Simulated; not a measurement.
```yaml
crystal:
  periodic: [false, false, false]
  atoms:
    - {symbol: O, position_ang: [-0.323098, -0.902863, -0.857348]}
    - {symbol: N, position_ang: [-0.179378, 0.015987, -0.131439]}
    - {symbol: O, position_ang: [-0.804348, 1.003316, 0.031267]}
    - {symbol: Cl, position_ang: [1.306824, -0.116439, 0.957531]}
basis:
  gaussian: {orbitals: def2-SVP}
total_charge: 4
hamiltonian: {xc: {name: HSE06}}
output: {forces: true}
```

```sh
$ dft run in.yaml --threads 2 --pin off --events-out ev --progress --plain --max-ram 32768MiB --backend cpu
```

It prints (some lines left out):

```
Functional definition: HSE06
562 factors; integrals over basis functions are off by at most 9.8e-4 eV
47 factors; integrals over basis functions are off by at most 2.6e-7 eV
mean field evaluation 1: about -17896.9614 eV, gradient 1.4e2 eV
mean field evaluation 2: about -16678.3537 eV, gradient 6.2e2 eV
mean field evaluation 4: about -17898.6623 eV, gradient 1.4e2 eV
mean field evaluation 8: about -17965.3375 eV, gradient 8.1e1 eV
mean field evaluation 16: about -17982.4673 eV, gradient 1.2e0 eV
mean field evaluation 32: about -17981.9901 eV, gradient 3.2e0 eV
mean field evaluation 64: about -17982.2167 eV, gradient 2.6e0 eV
mean field evaluation 96: about -17982.0768 eV, gradient 8.9e0 eV
mean field evaluation 128: about -17982.5564 eV, gradient 1.0e-5 eV
mean field -17982.55643662 eV, -660.8467600311 hartree, gradient 1.0e-5 eV, S^2 0.000000; 11 other end points of the search recorded, 0 dependent functions left out
reference -17982.55644878 eV, -660.8467604780 hartree; 18, 18 occupied and 42, 42 virtual orbitals, 562 factors
Total energy: -17982.55644878 eV, -660.8467604780 hartree
Atom 0 at    -0.323098    -0.902863    -0.857348 Å, force    -0.329388    -3.067531    -1.860063 eV/Å
Atom 1 at    -0.179378     0.015987    -0.131439 Å, force    -2.252262     0.598481    -2.503590 eV/Å
Atom 2 at    -0.804348     1.003316     0.031267 Å, force    -1.847482     2.945434     0.943029 eV/Å
Atom 3 at     1.306824    -0.116439     0.957531 Å, force     4.429133    -0.476384     3.420623 eV/Å
Dipole moment:     0.383802    -0.009196     0.227586 e Å
```

**Question.** Something in this input is off. What?

**Answer.** The charge is far from anything that the molecule holds. The run converged. The result belongs to that input, not to the molecule as meant.

HSE06 is defined as in plane-wave codes.
